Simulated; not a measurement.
Input for the program: R-CCSD(T)/aug-cc-pV(D+d)Z on H2S (SMILES S) with ghost functions, monomers drawn apart or pushed together. Files ending in .json are basis or fitting sets from the Basis Set Exchange.

Input:
```yaml
crystal:
  periodic: [false, false, false]
  atoms:
    - {symbol: S, position_ang: [0.21904765, 0.02306503, -0.80221055]}
    - {symbol: H, position_ang: [0.31103920, -0.04992053, 0.53737774]}
    - {symbol: H, position_ang: [-0.01054650, -1.29399874, -0.92292390]}
basis:
  gaussian:
    orbitals: aug-cc-pV_D+d_Z.json
    ghost_atoms:
      - {symbol: C, position_ang: [0.64927091, -0.13710911, 4.99447971]}
      - {symbol: N, position_ang: [0.54805187, -0.19177952, 3.85506082]}
      - {symbol: H, position_ang: [0.74322554, -0.08650594, 6.05616750]}
magnetization: {spin_polarized: false}
correlation: {method: ccsd_t, electrons: outside_noble_gas}
scf: {lower_state_search: off}
```

It printed:

```
WARN dft: RAYON_NUM_THREADS=2 ignored (pool sized by the plan → 2); use --threads N
Functional definition: HF
these checks for a lower state are left out or cut short: stability, starts, cluster_reference, orbital_swaps, neighbouring_geometries, increment
integrals: 0.12 GiB planned
817 factors; integrals over basis functions are off by at most 1.2e-3 eV
mean field: 0.17 GiB planned
mean field evaluation 1: about -10848.6737 eV, gradient 1.1e1 eV
mean field evaluation 2: about -10848.6736 eV, gradient 1.1e1 eV
mean field evaluation 4: about -10849.2285 eV, gradient 1.3e0 eV
mean field evaluation 8: about -10849.2413 eV, gradient 4.8e-4 eV
mean field -10849.24127852 eV, -398.7022631056 hartree, gradient 1.5e-6 eV, S^2 0.000000; 0 other end points of the search recorded, 0 dependent functions left out
5 core orbitals not correlated
reference -10849.24127852 eV, -398.7022631056 hartree; 4, 4 occupied and 96, 96 virtual orbitals, 817 factors
second order -4.26601779 eV of doubles, -0.00000000 eV of singles
coupled cluster: 0.38 GiB planned
cycle   1  -4.74979140 eV  change   -4.8e-1 eV  update   4.9e-2
cycle   2  -4.90626320 eV  change   -1.6e-1 eV  update   1.6e-2
cycle   3  -4.91611440 eV  change   -9.9e-3 eV  update   3.8e-3
cycle   4  -4.91567254 eV  change    4.4e-4 eV  update   1.0e-3
cycle   5  -4.91529853 eV  change    3.7e-4 eV  update   2.7e-4
cycle   6  -4.91525217 eV  change    4.6e-5 eV  update   7.8e-5
cycle   7  -4.91525669 eV  change   -4.5e-6 eV  update   2.6e-5
cycle   8  -4.91525786 eV  change   -1.2e-6 eV  update   9.9e-6
perturbative correction -0.14156518 eV, -0.0052024242 hartree
Total energy: -10854.29810156 eV, -398.8880979247 hartree
Checks for a lower state left out: stability, starts, cluster_reference, orbital_swaps, neighbouring_geometries, increment
```

The run converged.

Cost: around 4 core-seconds (rough).
